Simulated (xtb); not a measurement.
CH₄N (the radical CH₃NH), quartet, at a GFN2-xTB geometry of the parent state (a higher spin typed on purpose: the radical's ground state is a doublet, so this is an excited state).

The xtb input:
```
$ xtb mol.xyz --gfn 2 --chrg 0 --uhf 3 --json

# file mol.xyz
6

C      0.05090308     0.60657921     0.04088531
N      0.00214245    -0.78641762     0.06273665
H     -0.95624751     1.05804230     0.01396982
H     -0.49330169    -1.14841740    -0.75166274
H      0.58554129     0.96413175     0.92219723
H      0.54359232     0.99169139    -0.86897269
```

**Question.** What does this run give for the partial charges in atom order, total energy?

**Answer.** 
```json
{
 "partial_charges_in_atom_order": "C1 -0.06, N2 -0.14, H3 0.10, H4 -0.08, H5 0.09, H6 0.10",
 "total_energy": "-6.4786 Eh"
}
```
